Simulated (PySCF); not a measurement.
Lewis adducts of In(H)3. Isolated molecules, 0 K electronic values unless said otherwise. One relaxed conformer stands for each flexible species; it need not be the lowest. Strings in code marks are SMILES.

The dipole moment from two functionals at the same geometries (PBE0-D4/def2-SVP), both in PySCF: PBE-D3(BJ)/def2-TZVP and PBE0-D4/def2-TZVP. 

```csv
species,PBE-D3(BJ)/def2-TZVP (D),PBE0-D4/def2-TZVP (D)
adduct with N(CH3)3 ([In(H)3(N(CH3)3)]),4.23,4.24
free base pyridine (`c1ccncc1`),2.15,2.21
free base NCH (`C#N`),2.94,3.05
adduct with CH3CN ([In(H)3(CH3CN)]),7.12,7.24
free base H2S (`S`),1.13,1.16
free base CH3OH (`CO`),1.58,1.65
```

Over these rows, drawn at random from the members with no instability flagged (it was tested for open shells, ions and some series alone), PBE minus PBE0-D4: mean -0.07 D, from -0.12 D to -0.01 D.
